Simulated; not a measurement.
The P1–H2 bond of PH is stretched (multiplicity 3).


Frozen-core correlation.

Run with Gaussian orbitals. Each number belongs to the level named beside it.

Energies above the point at 1.429 Å (the B3LYP-D3(BJ) bond length), FCI/cc-pV(D+d)Z (kcal/mol): 6.86 at 1.286 Å; 3.21 at 1.571 Å; 65.33 at 5.714 Å.

**Question.** Take the last value as the depth D of a Morse curve D(1 − e^(−a(R − R₀)))², fit a and R₀ to the two near points, and test it at 1.929 and 2.500 Å.

**Answer.** 
With D = 65.3, both near points (counted from the curve's value at 1.429 Å) are met by a = 1.86 Å⁻¹ and R₀ = 1.437 Å, so k = 2Da² = 453 kcal/(mol Å²). The curve then gives 23.5 and 48.5 kcal/mol; the level itself gives 25.7 and 54.4, so Morse is off by -2.2 and -5.9.
